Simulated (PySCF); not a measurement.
Species: C4H3ClO.
InChI=1S/C4H3ClO/c1-2-3-4(5)6/h1H3

Computed, not measured: TDDFT CAM-B3LYP/def2-SVPD, vertical, gas phase, core orbitals frozen in the response (PySCF 2.14.0, density-fitted response routines). Isolated species at its PBE0-D3(BJ)/def2-SVP geometry, gas phase.

| state | E (eV) | E (hartree) | f | main configurations (H = HOMO, L = LUMO) |
| --- | --- | --- | --- | --- |
| S1 | 4.44 | 0.1631 | 0.0000 | H→L (87%) |
| S2 | 4.99 | 0.1835 | 0.0003 | H-2→L (88%), H→L (8%) |
| S3 | 5.59 | 0.2055 | 0.127 | H-1→L (78%), H→L+1 (10%) |
| S4 | 6.30 | 0.2314 | 0.0002 | H-4→L (94%) |
| S5 | 6.47 | 0.2377 | 0.028 | H-3→L (85%) |
| S6 | 6.73 | 0.2473 | 0.0009 | H-1→L+1 (56%), H-1→L+2 (23%), H-1→L+4 (9%) |
| S7 | 7.50 | 0.2757 | 0.169 | H→L+1 (56%), H-4→L+1 (9%), H→L+4 (9%) |
| S8 | 7.68 | 0.2822 | 0.016 | H→L+2 (69%), H→L+1 (9%) |
| S9 | 7.83 | 0.2876 | 0.0005 | H-3→L+1 (53%), H-3→L+2 (27%) |
| S10 | 7.99 | 0.2937 | 0.0054 | H-1→L+2 (61%), H-1→L+1 (29%) |

Triplets (Tamm–Dancoff): T1 4.06 eV, H→L (72%), H-2→L (20%); T2 4.12 eV, H-1→L (88%); T3 4.62 eV, H-2→L (74%), H→L (19%); T4 5.42 eV, H-3→L (41%), H→L+1 (22%), H→L+2 (10%).

The lowest singlet comes at 279 nm (428 kJ/mol) in the ultraviolet; it is dark (f under 0.0005); its leading configuration is HOMO→LUMO (87%). The strongest level in the table is S7 at 7.50 eV (165 nm, f = 0.169). Löwdin shares by element: HOMO carbon 56% or more, chlorine 21%, oxygen 12%; LUMO carbon 59% or more, oxygen 25% (atoms not listed hold the other 16%). Of the 10 states listed, 4 reach f = 0.01 and 3 stay under 0.0005. The oscillator strengths of these states sum to 0.348; summed over the whole spectrum of an exact calculation they would give the number of electrons, 52 (Thomas–Reiche–Kuhn). Orbital energies (eV): HOMO-3 -10.86, HOMO-2 -10.49, HOMO-1 -10.10, HOMO -9.71, LUMO -1.08, LUMO+1 0.89, LUMO+2 0.94. The vertical ionisation energy (ΔSCF) is 10.65 eV, 2.65 eV above S10. The window holds the lowest 10 singlets.

The TDDFT CAM-B3LYP/def2-SVPD run behind this (9 atoms in its input) took 2.2 min on one thread of Arm Neoverse V2, with a peak memory of 0.74 GiB. The host was shared with other jobs, which can slow a run.
